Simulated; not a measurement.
Input file:

```yaml
crystal:
  periodic: [false, false, false]
  atoms:
    - {symbol: Be, position_ang: [0.000000, -0.075413, 1.956306]}
    - {symbol: Mg, position_ang: [0.000000, -0.048166, -0.614771]}
    - {symbol: H, position_ang: [0.000000, 1.037673, 1.073866]}
    - {symbol: H, position_ang: [0.000000, 0.798053, -3.741276]}
basis:
  gaussian: {orbitals: "6-31G*"}
magnetization: {spin_polarized: false, initial_magnetization: 2}
correlation: {method: fic_mrcisd_q, electrons: outside_noble_gas, active_space: {window: {electrons: 4, orbitals: 4}, states: [{multiplicity: 3, weights: [1, 1]}], root: 5}}
scf: {lower_state_search: light}
```

```sh
$ dft run in.yaml --threads 1 --pin off --events-out ev --progress --plain --max-ram 2393MiB
```

Task: How does this run end?

Result: Refused. The input was made wrong on purpose (root beyond the states), so the run isn't a sound calculation of what was asked.
```
Error: the active space averages no state 5, counted from zero
```

Time and hardware: the run behind this (4 atoms in its input) lasted 0.03 s of wall time on one thread of Arm Neoverse V2. The host was shared, so the time is rough. The program was a development build.
